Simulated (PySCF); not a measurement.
System: rock-salt SnTe (cubic form, which distorts at low temperature). Method: Hartree–Fock in PySCF (GTH pseudopotentials, Gaussian basis).

The same calculation (at the measured cell, 31.495 Å³/atom) with different numerical settings; throughout: k mesh 2×2×2:

| run | basis | gap on the mesh (eV) | total energy (eV/atom) |
|---|---|---|---|
| 1 | DZ | 5.736 | -154.0113 |
| 2 | TZ | 5.808 | -154.1490 |
| 3 | QZ | 5.815 | -154.1818 |

In the column total energy (eV/atom) the first row differs from the last by +0.1705 and the next to last by +0.0328.

The last row is no converged limit: other settings stay fixed.

Spin–orbit coupling is not included.

Note: symmetry holds this phase in the static calculation, where it need not be a minimum.
